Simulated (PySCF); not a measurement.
# [C4H6]+: g tensor and hyperfine couplings

Compound: C4H6 (charge +1 and doublet state).
Geometry (PBE0-D3(BJ)/def2-SVP, Å), atoms numbered from 1 in this order:
```
atom  x, y, z in Å
C1     2.2843   -0.2595    0.3526
C2     1.1395    0.1040    0.0059
C3    -0.1428    0.5267   -0.3964
C4    -1.3361   -0.3775   -0.1535
H5     3.2813   -0.5684    0.6521
H6    -0.2641    1.5617    0.0223
H7    -0.0175    0.8237   -1.4746
H8    -1.1836   -1.3693   -0.6029
H9    -2.2297    0.0779   -0.5990
H10   -1.5135   -0.5100    0.9243
```

The hyperfine couplings belong to this conformer and change with its torsions.

As a line formula: `[CH+]=[C]CC` [radical] (charge +1).

Theory: UKS B3LYP, IGLO-III on C, pcH-1 on H, non-relativistic, mean-field spin-orbit, GIAO in PySCF. Geometry: PBE0-D3(BJ)/def2-SVP; no solvent, vibrations or thermal averaging. Stability of the SCF solution: not tested.

* g1, g2, g3: 2.00218, 2.00285, 2.01799
* g_iso: 2.00768
* Form of g: close to axial: the two nearest values differ by 4 % of g3 − g1
* ⟨S²⟩: 0.7531 (exact 0.7500)
* α and β electrons: 15, 14
* HOMO–LUMO gap, α and β orbitals: 8.01, 2.41 eV
* Basis functions: 200

Isotropic coupling and dipolar principal values T1 to T3, in 10⁻⁴ cm⁻¹ (1 × 10⁻⁴ cm⁻¹ = 2.998 MHz):

```
atom  isotope  a_iso     T1     T2    T3  Mulliken spin population
  C1      13C   10.3  -16.3  -16.2  32.5                      0.55
  C2      13C   -3.6  -11.5   -6.6  18.1                      0.26
  C3      13C   -5.4   -3.4   -2.6   6.0                      0.04
  C4      13C   -1.7   -0.5   -0.2   0.7                      0.00
  H5       1H  -17.1   -7.5   -1.9   9.4                     -0.02
  H6       1H   61.4   -2.7   -1.2   3.9                      0.07
  H7       1H   69.2   -2.8   -1.3   4.0                      0.08
  H8       1H    8.5   -0.9   -0.2   1.1                      0.01
  H9       1H   -0.7   -0.5   -0.4   1.0                      0.00
 H10       1H   11.6   -0.9   -0.2   1.1                      0.01
```

The largest Mulliken spin populations are on C1 (+0.55), C2 (+0.26), H7 (+0.08) and H6 (+0.07).

C2, the radical centre as drawn in `[CH+]=[C]CC`, holds a spin population of +0.26 out of 1.

Axes: g3 points within 1° of the C1–C2 bond.

Under fast tumbling the dipolar parts average out, and these isotropic splittings remain: 2 × 1H (H6/H7, I = 1/2, 3 lines) with 6.97 mT, 1 × 1H (H5, I = 1/2, 2 lines) with 1.82 mT and 3 × 1H (H8/H9/H10, I = 1/2, 4 lines) with 0.69 mT.

Nuclei that the bonding pattern makes equivalent are averaged, as if the motion that swaps them (rotation, inversion, ring flip) were fast. The three 1H nuclei of mean +19.5 MHz run from -2.0 to 34.9 MHz in the frozen geometry. The 1H value of +195.7 MHz is a mean of couplings from 184.1 to 207.4 MHz in this one geometry, not an average over conformers.

The 13C coupling of C1 (30.7 MHz) shows only in satellite lines or after enrichment, since that isotope makes up about 1.07 % of natural carbon.

The spin density at the nucleus, in bohr⁻³, is negative for C3 (-0.0144), H5 (-0.0115) and C2 (-0.0096), for instance. A restricted open-shell determinant has no negative spin density anywhere; here it arises because α and β orbitals differ (spin polarisation).

On one thread of an Arm Neoverse V1 (shared host), this took 23 s wall.
